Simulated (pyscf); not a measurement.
This saddle point was located with ωB97X-D3(BJ)/def2-SVP in PySCF.

```
In
H 1 1.7079
N 1 2.0306 2 128.04
H 3 1.0167 1 117.71 2 34.92
H 3 1.0169 4 108.22 1 -135.82
N 1 2.1758 2 118.18 3 -152.71
H 6 1.0206 1 120.25 2 15.12
H 6 1.0210 7 108.03 1 -139.73
H 6 1.4104 7 119.79 8 -138.35
H 9 0.9980 6 151.36 7 -115.06
```

Surface: singlet, charge 0. Lowest wavenumbers (cm⁻¹): 1344i, 124, 206, 238, 382.

Problem. Name the species on either side of this saddle.

Solution. `[NH2][InH2]` + `[NH3]` ⇌ `[NH2][InH][NH2]` + `[H][H]`, a four-centre exchange read from left to right: H–In, H–N broken and In–N, H–H formed. At ωB97M-D3(BJ)/def2-TZVP it lies +24.8 kcal/mol from the left side and +20.1 kcal/mol from the right (each side as separated species at their lowest minima found). On the reactant side the descent ends in an adduct with a In–N contact, 19.8 kcal/mol under the separated species and 42.0 kcal/mol under the saddle at ωB97X-D3(BJ)/def2-TZVP. What is counted as formed (In–N) is already present as a longer contact in the reactant adduct; forming that adduct is a step of its own. At the saddle there is also a short H–In contact that neither side keeps. At ωB97X-D3(BJ)/def2-TZVP the barrier from the zero used here is 22.2 kcal/mol. The same reactants can also pass a hydrogen from NH₃ to the NH₂ group while the two nitrogens trade places on indium. That exchange only gives NH₃ + H₂N–InH₂ back, so it is no competing product channel. This is the saddle that the search found; another between the same sides may lie lower. Elements past Kr carry the def2 core potentials, without spin-orbit coupling.
